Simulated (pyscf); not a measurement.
H₃C–B(CH₃)–CH₃ + H₂O -> CH₄ + H₃C–B(CH₃)–OH (four-centre exchange; singlet surface; B–C, H–O broken, C–H, B–O formed). Structures and frequencies: ωB97X-D3(BJ)/def2-SVP in PySCF. Rate constants from transition-state theory, ωB97M-D3(BJ)/def2-TZVP energies (ideal gas, 1 atm, RRHO with modes under 100 cm⁻¹ raised to 100, one conformer, R ln 2 for rigid chiral ones; no tunnelling), k in cm³ molecule⁻¹ s⁻¹.

```
T (K)  1000/T  log10 k
-----  ------  -------
298     3.354   -29.98
600     1.667   -22.35
900     1.111        ?
1200    0.833   -18.21
```

**Question.** Fit an Arrhenius line to the three values, give the activation energy, and predict k at 900 K.

**Answer.** Least squares gives log10 k = -14.44 − 4.65 × 1000/T, so Ea = 4.65 × ln 10 × 1.987 = 21.3 kcal/mol, against an electronic barrier of 19.7. At 900 K the line gives -19.61; the computed value is -19.65 (ΔG‡ = 57.7 kcal/mol), close to the line. On the reactant side the descent ends in a complex, 5.2 kcal/mol under the separated species and 25.6 kcal/mol under the saddle at ωB97X-D3(BJ)/def2-TZVP. This is the saddle that the search found; another between the same sides may lie lower.
